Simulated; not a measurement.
**Molecular dynamics of BClH$_{6}$Si**

The input (input.yaml):

```yaml
crystal:
  periodic: [false, false, false]
  atoms:
    - { symbol: B, position_ang: [0.236402, 0.472373, -0.020439] }
    - { symbol: H, position_ang: [-0.423269, -0.551926, 1.313755] }
    - { symbol: Cl, position_ang: [1.654314, -0.440569, -0.602534] }
    - { symbol: H, position_ang: [-0.839015, 0.150025, -0.470717] }
    - { symbol: Si, position_ang: [0.522927, 2.361728, 0.661273] }
    - { symbol: H, position_ang: [1.724678, 2.471863, 1.545904] }
    - { symbol: H, position_ang: [0.740699, 3.238264, -0.532301] }
    - { symbol: H, position_ang: [-0.663679, 2.880622, 1.413646] }
    - { symbol: H, position_ang: [0.054544, -0.05838, 1.686313] }
basis:
  gaussian: { orbitals: def2-SVP }
hamiltonian:
  xc: r2scan
md:
  timestep: 0.5
  n_steps: 200
  ensemble: nve
  temperature: 300.0
  initial_velocities: maxwell_boltzmann
  seed: 10808
```

Run as:

```bash
$ dft run input.yaml --threads 2 --pin off --max-ram 3072MiB --backend cpu --events-out ev --progress --plain --runs-dir out
```

It starts at the highest image of a converged band, a first-order saddle point between two minima.

Output, in part (one step line in 4, the closing report, with atoms numbered from 0):

```
md step     0: t =     0.00 fs  T =   300.0 K  F+E_penalty+E_count = -21164.53232800 eV  E_kin = 0.271446 eV  conserved = -21164.26088200 eV  (25 SCF iters)
md step     4: t =     2.00 fs  T =   270.3 K  F+E_penalty+E_count = -21164.50521127 eV  E_kin = 0.244582 eV  conserved = -21164.26062940 eV  (28 SCF iters)
md step     8: t =     4.00 fs  T =   233.3 K  F+E_penalty+E_count = -21164.47156462 eV  E_kin = 0.211109 eV  conserved = -21164.26045599 eV  (29 SCF iters)
md step    12: t =     6.00 fs  T =   233.5 K  F+E_penalty+E_count = -21164.47190028 eV  E_kin = 0.211288 eV  conserved = -21164.26061263 eV  (29 SCF iters)
md step    16: t =     8.00 fs  T =   235.3 K  F+E_penalty+E_count = -21164.47374344 eV  E_kin = 0.212929 eV  conserved = -21164.26081423 eV  (28 SCF iters)
md step    20: t =    10.00 fs  T =   198.6 K  F+E_penalty+E_count = -21164.44027044 eV  E_kin = 0.179670 eV  conserved = -21164.26060016 eV  (29 SCF iters)
md step    24: t =    12.00 fs  T =   177.7 K  F+E_penalty+E_count = -21164.42120931 eV  E_kin = 0.160785 eV  conserved = -21164.26042459 eV  (27 SCF iters)
md step    28: t =    14.00 fs  T =   210.0 K  F+E_penalty+E_count = -21164.45084543 eV  E_kin = 0.190033 eV  conserved = -21164.26081208 eV  (28 SCF iters)
md step    32: t =    16.00 fs  T =   216.7 K  F+E_penalty+E_count = -21164.45698287 eV  E_kin = 0.196110 eV  conserved = -21164.26087251 eV  (27 SCF iters)
md step    36: t =    18.00 fs  T =   182.0 K  F+E_penalty+E_count = -21164.42529947 eV  E_kin = 0.164713 eV  conserved = -21164.26058691 eV  (28 SCF iters)
md step    40: t =    20.00 fs  T =   177.6 K  F+E_penalty+E_count = -21164.42110522 eV  E_kin = 0.160664 eV  conserved = -21164.26044157 eV  (28 SCF iters)
md step    44: t =    22.00 fs  T =   234.1 K  F+E_penalty+E_count = -21164.47263265 eV  E_kin = 0.211840 eV  conserved = -21164.26079271 eV  (28 SCF iters)
md step    48: t =    24.00 fs  T =   272.4 K  F+E_penalty+E_count = -21164.50739683 eV  E_kin = 0.246441 eV  conserved = -21164.26095623 eV  (29 SCF iters)
md step    52: t =    26.00 fs  T =   259.1 K  F+E_penalty+E_count = -21164.49499011 eV  E_kin = 0.234403 eV  conserved = -21164.26058670 eV  (29 SCF iters)
md step    56: t =    28.00 fs  T =   265.7 K  F+E_penalty+E_count = -21164.50123402 eV  E_kin = 0.240446 eV  conserved = -21164.26078847 eV  (27 SCF iters)
md step    60: t =    30.00 fs  T =   254.5 K  F+E_penalty+E_count = -21164.49119897 eV  E_kin = 0.230251 eV  conserved = -21164.26094772 eV  (29 SCF iters)
md step    64: t =    32.00 fs  T =   197.9 K  F+E_penalty+E_count = -21164.43965549 eV  E_kin = 0.179030 eV  conserved = -21164.26062567 eV  (29 SCF iters)
md step    68: t =    34.00 fs  T =   154.8 K  F+E_penalty+E_count = -21164.40075969 eV  E_kin = 0.140097 eV  conserved = -21164.26066290 eV  (30 SCF iters)
md step    72: t =    36.00 fs  T =   134.5 K  F+E_penalty+E_count = -21164.38215561 eV  E_kin = 0.121674 eV  conserved = -21164.26048113 eV  (30 SCF iters)
md step    76: t =    38.00 fs  T =   164.4 K  F+E_penalty+E_count = -21164.40953725 eV  E_kin = 0.148766 eV  conserved = -21164.26077106 eV  (30 SCF iters)
md step    80: t =    40.00 fs  T =   183.6 K  F+E_penalty+E_count = -21164.42701299 eV  E_kin = 0.166135 eV  conserved = -21164.26087771 eV  (29 SCF iters)
md step    84: t =    42.00 fs  T =   182.1 K  F+E_penalty+E_count = -21164.42520428 eV  E_kin = 0.164781 eV  conserved = -21164.26042363 eV  (28 SCF iters)
md step    88: t =    44.00 fs  T =   244.2 K  F+E_penalty+E_count = -21164.48186420 eV  E_kin = 0.220969 eV  conserved = -21164.26089548 eV  (29 SCF iters)
md step    92: t =    46.00 fs  T =   278.3 K  F+E_penalty+E_count = -21164.51279282 eV  E_kin = 0.251769 eV  conserved = -21164.26102423 eV  (28 SCF iters)
md step    96: t =    48.00 fs  T =   237.2 K  F+E_penalty+E_count = -21164.47529605 eV  E_kin = 0.214656 eV  conserved = -21164.26063984 eV  (28 SCF iters)
md step   100: t =    50.00 fs  T =   202.5 K  F+E_penalty+E_count = -21164.44377874 eV  E_kin = 0.183254 eV  conserved = -21164.26052464 eV  (29 SCF iters)
md step   104: t =    52.00 fs  T =   204.0 K  F+E_penalty+E_count = -21164.44531820 eV  E_kin = 0.184551 eV  conserved = -21164.26076723 eV  (29 SCF iters)
md step   108: t =    54.00 fs  T =   187.3 K  F+E_penalty+E_count = -21164.43030406 eV  E_kin = 0.169448 eV  conserved = -21164.26085579 eV  (28 SCF iters)
md step   112: t =    56.00 fs  T =   140.7 K  F+E_penalty+E_count = -21164.38779889 eV  E_kin = 0.127318 eV  conserved = -21164.26048077 eV  (28 SCF iters)
md step   116: t =    58.00 fs  T =   145.2 K  F+E_penalty+E_count = -21164.39198281 eV  E_kin = 0.131401 eV  conserved = -21164.26058227 eV  (28 SCF iters)
md step   120: t =    60.00 fs  T =   182.1 K  F+E_penalty+E_count = -21164.42568695 eV  E_kin = 0.164776 eV  conserved = -21164.26091096 eV  (28 SCF iters)
md step   124: t =    62.00 fs  T =   179.0 K  F+E_penalty+E_count = -21164.42268072 eV  E_kin = 0.161972 eV  conserved = -21164.26070840 eV  (29 SCF iters)
md step   128: t =    64.00 fs  T =   174.0 K  F+E_penalty+E_count = -21164.41794102 eV  E_kin = 0.157452 eV  conserved = -21164.26048948 eV  (28 SCF iters)
md step   132: t =    66.00 fs  T =   217.1 K  F+E_penalty+E_count = -21164.45704151 eV  E_kin = 0.196435 eV  conserved = -21164.26060681 eV  (29 SCF iters)
md step   136: t =    68.00 fs  T =   278.5 K  F+E_penalty+E_count = -21164.51287239 eV  E_kin = 0.252010 eV  conserved = -21164.26086257 eV  (29 SCF iters)
md step   140: t =    70.00 fs  T =   299.3 K  F+E_penalty+E_count = -21164.53158609 eV  E_kin = 0.270787 eV  conserved = -21164.26079899 eV  (28 SCF iters)
md step   144: t =    72.00 fs  T =   295.2 K  F+E_penalty+E_count = -21164.52773081 eV  E_kin = 0.267111 eV  conserved = -21164.26061953 eV  (28 SCF iters)
md step   148: t =    74.00 fs  T =   300.6 K  F+E_penalty+E_count = -21164.53282283 eV  E_kin = 0.271946 eV  conserved = -21164.26087722 eV  (28 SCF iters)
md step   152: t =    76.00 fs  T =   262.9 K  F+E_penalty+E_count = -21164.49875664 eV  E_kin = 0.237875 eV  conserved = -21164.26088138 eV  (27 SCF iters)
md step   156: t =    78.00 fs  T =   178.1 K  F+E_penalty+E_count = -21164.42172136 eV  E_kin = 0.161136 eV  conserved = -21164.26058522 eV  (29 SCF iters)
md step   160: t =    80.00 fs  T =   115.4 K  F+E_penalty+E_count = -21164.36492000 eV  E_kin = 0.104447 eV  conserved = -21164.26047277 eV  (29 SCF iters)
md step   164: t =    82.00 fs  T =   104.9 K  F+E_penalty+E_count = -21164.35553717 eV  E_kin = 0.094894 eV  conserved = -21164.26064270 eV  (30 SCF iters)
md step   168: t =    84.00 fs  T =   110.5 K  F+E_penalty+E_count = -21164.36064929 eV  E_kin = 0.099954 eV  conserved = -21164.26069524 eV  (30 SCF iters)
md step   172: t =    86.00 fs  T =   126.9 K  F+E_penalty+E_count = -21164.37527983 eV  E_kin = 0.114823 eV  conserved = -21164.26045665 eV  (28 SCF iters)
md step   176: t =    88.00 fs  T =   199.2 K  F+E_penalty+E_count = -21164.44095679 eV  E_kin = 0.180243 eV  conserved = -21164.26071404 eV  (28 SCF iters)
md step   180: t =    90.00 fs  T =   267.3 K  F+E_penalty+E_count = -21164.50285600 eV  E_kin = 0.241842 eV  conserved = -21164.26101438 eV  (28 SCF iters)
md step   184: t =    92.00 fs  T =   257.4 K  F+E_penalty+E_count = -21164.49373916 eV  E_kin = 0.232941 eV  conserved = -21164.26079801 eV  (29 SCF iters)
md step   188: t =    94.00 fs  T =   212.2 K  F+E_penalty+E_count = -21164.45256242 eV  E_kin = 0.191979 eV  conserved = -21164.26058327 eV  (28 SCF iters)
md step   192: t =    96.00 fs  T =   185.3 K  F+E_penalty+E_count = -21164.42831769 eV  E_kin = 0.167701 eV  conserved = -21164.26061620 eV  (28 SCF iters)
md step   196: t =    98.00 fs  T =   170.5 K  F+E_penalty+E_count = -21164.41507772 eV  E_kin = 0.154311 eV  conserved = -21164.26076682 eV  (29 SCF iters)
md step   200: t =   100.00 fs  T =   141.1 K  F+E_penalty+E_count = -21164.38819100 eV  E_kin = 0.127634 eV  conserved = -21164.26055743 eV  (27 SCF iters)
Total energy: -21164.38820009 eV, -777.7769206158 hartree
Atom 0 at     0.175652     0.357552     0.071047 Å, force     0.159075     1.151258     0.513118 eV/Å
Atom 1 at    -0.305608    -0.601642     1.037118 Å, force    -0.102844     0.142458    -0.198175 eV/Å
Atom 2 at     1.658020    -0.421756    -0.605522 Å, force     0.105151    -0.117982    -0.370595 eV/Å
Atom 3 at    -0.886330     0.405128    -0.523158 Å, force     0.096841    -0.602237     0.232214 eV/Å
Atom 4 at     0.525615     2.377073     0.655217 Å, force     0.243585    -1.515213     0.697425 eV/Å
Atom 5 at     1.700747     2.317061     1.606258 Å, force    -0.301948     0.322837     0.010215 eV/Å
Atom 6 at     0.970129     3.110453    -0.515246 Å, force     0.199642     0.299323    -0.760042 eV/Å
Atom 7 at    -0.660284     3.096179     1.208488 Å, force     0.006832    -0.052874     0.184459 eV/Å
Atom 8 at     0.221560    -0.054519     1.435849 Å, force    -0.406333     0.372430    -0.308619 eV/Å
Dipole moment:    -0.333150    -0.137636     0.377123 e Å
```

All steps were run. The conserved energy stayed within 0.054 meV per atom of its start (net change 0.036 meV per atom), so the integration is sound. A run of 0.1 ps of so small a system gives no equilibrium averages. The orbitals stay closed-shell, which can raise the energy where a bond breaks towards radicals; this wasn't checked here.

Between its relaxed ends the band would form B1–Si5, H2–H9 and break B1–H2, Si5–H9. These pairs go: B1–Si5 2.03 → 2.13 Å, H2–H9 0.78 → 0.86 Å, B1–H2 1.81 → 1.44 Å, Si5–H9 2.67 → 2.57 Å. In the last frame they stand as after the step (other bonds may differ from the relaxed reactants and products). These pairs come and go: their bonding changes 14 times, last at 92 of 100 fs, so the outcome isn't settled. It ends as one piece, BClH6Si. Pairs count as bonded within 1.25 times the sum of covalent radii (0.12 Å more for H–H).

Last frame:

```xyz
9
Properties=species:S:1:pos:R:3
B 0.176 0.358 0.071
H -0.306 -0.602 1.037
Cl 1.658 -0.422 -0.606
H -0.886 0.405 -0.523
Si 0.526 2.377 0.655
H 1.701 2.317 1.606
H 0.970 3.111 -0.515
H -0.660 3.096 1.208
H 0.222 -0.054 1.436
```

Run time: 7.7 min on 2 threads of Arm Neoverse V1, on a shared host, peak memory 0.16 GiB.
